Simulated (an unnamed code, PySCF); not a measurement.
Species: fluorosilane, sum formula SiH₃F (charge 0, singlet). 
Geometry from a B3LYP-D3(BJ)/def2-TZVP (unnamed code) optimisation:
```
Si
F 1 1.6061
H 1 1.4771 2 108.27
H 1 1.4771 3 110.64 2 -118.50
H 1 1.4771 3 110.64 4 -122.99
```
Charge 0, spin multiplicity 1.

Dipole moments at this geometry, in debye (magnitudes).

```
level                    program  dipole (D)
-----------------------  -------  ----------
SVWN5/def2-TZVPD         unnamed        1.30
BLYP/def2-TZVPD          unnamed        1.25
revPBE/def2-TZVPD        unnamed        1.21
B97M-V/def2-TZVPD        unnamed        1.17
BHLYP/def2-TZVPD         unnamed        1.43
r2SCANh/def2-TZVPD       unnamed        1.29
r2SCAN0/def2-TZVPD       unnamed        1.34
M06-2X/def2-TZVPD          PySCF        1.41
HSE06/def2-TZVPD         unnamed        1.33
CAM-B3LYP/def2-TZVPD     unnamed        1.38
LC-wPBE/def2-TZVPD       unnamed        1.36
wB97X-V/def2-TZVPD       unnamed  (withheld)
CCSD(T)/aug-cc-pV(D+d)Z  unnamed  (withheld)
```

Q: Complete the blanks.

A: 
- wB97X-V/def2-TZVPD, dipole (D): 1.34
- CCSD(T)/aug-cc-pV(D+d)Z, dipole (D): 1.34
